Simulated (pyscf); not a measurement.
`[SiH3][O][PH][SiH3]` -> `[SiH3][O][PH2]` + `[SiH2]` [singlet] (1,1-elimination; singlet surface; P–Si, H–Si broken, H–P formed). Optimised with ωB97X-D3(BJ)/def2-SVP in PySCF. MP2 and CC: frozen core, UHF for open shells. ΔMP2 is the change of the MP2 total energy from the triple- to the quadruple-zeta basis. Energies in kcal/mol from the reactant's lowest minimum found.

```
level                             barrier  reaction energy
--------------------------------  -------  ---------------
ωB97X-D3(BJ)/def2-TZVP               54.6            +64.0
PBE/def2-TZVP                        42.9            +58.6
r²SCAN/def2-TZVP                     47.1            +62.9
PBE0-D3(BJ)/def2-TZVP                48.0            +62.2
M06-2X/def2-TZVP                     49.9            +56.5
ωB97M-D3(BJ)/def2-TZVP                  …            +55.5
CCSD(T)/def2-TZVPP + ΔMP2(QZVPP)        …                …
```

Task: Some entries are withheld; supply them.

Result: 
- ωB97M-D3(BJ)/def2-TZVP, barrier: 50.8
- CCSD(T)/def2-TZVPP + ΔMP2(QZVPP), barrier: 51.6
- CCSD(T)/def2-TZVPP + ΔMP2(QZVPP), reaction energy: +56.6

Of the functionals in the table, ωB97M-D3(BJ) is closest to CCSD(T)/def2-TZVPP + ΔMP2(QZVPP) in the barrier (0.8 kcal/mol apart) and PBE least close (8.6 kcal/mol); that level has limits of its own. On the product side the descent ends in an adduct with a P–Si contact, 12.1 kcal/mol under the separated species and 2.7 kcal/mol under the saddle at ωB97X-D3(BJ)/def2-TZVP. At every level in the table the saddle lies under the separated products, which points to a path from their complex (located at ωB97X-D3(BJ) alone), and parting the products costs more than the saddle. What is counted as broken (P–Si) persists as a longer contact in the product adduct; parting that adduct is a step of its own. H₃Si–O–PH–SiH₃ lies 29.6 kcal/mol over its isomer H₃Si–O–SiH₂–PH₂ (electronic energy, ωB97M-D3(BJ)/def2-TZVP). H₃Si–O–PH₂ lies 5.7 kcal/mol over its isomer HO–SiH₂–PH₂ (electronic energy, ωB97M-D3(BJ)/def2-TZVP). One saddle was located; it need not be the lowest between these sides. The CCSD(T) − MP2 part came from the unnamed code, without density fitting, on the same reference.
